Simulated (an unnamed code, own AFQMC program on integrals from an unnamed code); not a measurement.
Integrals from the unnamed code, then the random walk in our own AFQMC program.

```yaml
crystal:
  periodic: [false, false, false]
  atoms:
    - {symbol: C, position_ang: [0.509565, -2.142674, 0.878480]}
    - {symbol: C, position_ang: [1.024590, -1.607949, -0.453219]}
    - {symbol: Ga, position_ang: [0.434400, 0.192607, -0.908583]}
    - {symbol: F, position_ang: [0.906697, 0.988853, -2.402999]}
    - {symbol: O, position_ang: [-0.615331, 1.204355, 0.101161]}
    - {symbol: Si, position_ang: [-1.374079, 2.673478, 0.186673]}
    - {symbol: H, position_ang: [-0.589549, -2.186545, 0.907088]}
    - {symbol: H, position_ang: [0.884180, -3.161774, 1.066280]}
    - {symbol: H, position_ang: [0.826977, -1.514986, 1.724669]}
    - {symbol: H, position_ang: [2.127108, -1.586411, -0.483767]}
    - {symbol: H, position_ang: [0.720195, -2.252196, -1.295365]}
    - {symbol: H, position_ang: [-1.354972, 3.148757, 1.603125]}
    - {symbol: H, position_ang: [-0.701502, 3.697710, -0.671133]}
    - {symbol: H, position_ang: [-2.798278, 2.546766, -0.252409]}
basis:
  gaussian: {orbitals: def2-SVP}
magnetization: {spin_polarized: false}
correlation: {method: ccsd_t, electrons: outside_noble_gas, hamiltonian_folder: ham}
```

```sh
$ dft run in.yaml --threads 1 --pin off --events-out ev --progress --plain --max-ram 16896MiB --backend cuda --devices 0, --max-vram 18GiB
```

afqmc runs on the folder ham with

```
--method phaseless --trial hf --walkers 1200 --populations 20 --least-time 40 --time-step 0.005 --steps-per-block 20 --equilibration-blocks 112 --max-blocks 4000 --target-error 0.001800 --factor-cut 1e-05 --seed 7507 --taylor-order 6
```

Times are imaginary, in 1/Eh. The walk had a cap of 144 s. With eight or more populations the least sampling time is a fifth of least-time, and the error comes from their spread. Filled inner d shells are frozen with the cores.

Output of the walk:

```
orbitals 123  electrons 18 18  factors 1067 of 1446
reference energy -2466.46365259 Eh
CCSD correlation -0.88077437 Eh in 12 cycles, weight of the determinant in the CISD state 0.7574
energy of the start -2466.463652 Eh
 block  time / (1/Eh)  mean weight  energy / Eh
     1     0.100  1.0055  -2466.729779
     2     0.200  1.0077  -2466.904397
     3     0.300  1.0071  -2467.016816
     4     0.400  1.0060  -2467.103438
     5     0.500  1.0054  -2467.146529
    10     1.000  1.0020  -2467.298190
    55     5.500  1.0012  -2467.391384
   100    10.000  1.0002  -2467.366661
   145    14.500  1.0012  -2467.385520
   190    19.000  1.0006  -2467.379934
   235    23.500  1.0018  -2467.390270
   280    28.000  1.0005  -2467.369667
   325    32.500  0.9998  -2467.372875
   352    35.200  1.0013  -2467.346944
   370    37.000  0.9997  -2467.417363
error from the spread of 20 populations
energy -2467.376999 +/- 0.002577 Eh
(rows thinned)
```

The run passed its tests (sampling time, drift between the halves within three errors, error under three times the target), which doesn't prove that it has relaxed, ending at its cap on processor time.

Against this walk (error 70.1 meV) on the same determinant: CCSD(T) 318.6 meV higher, a separate phaseless walk with a CISD trial and standard settings 240.4 ± 71.4 meV higher. The error is statistical and leaves out the bias of the constraint. None of these is a sure reference here.

Cautions: constraint bias not in the error; error above the target (70.1 against 49.0 meV); no relativity below Rb; no spin-orbit coupling; inner d shell frozen.

The walk took 2.4 min on 1 × NVIDIA H100 80GB HBM3 with 2 threads of AMD EPYC 7R13 Processor (Zen 3) (shared host) (the card was shared). The log's last line is the phaseless energy.
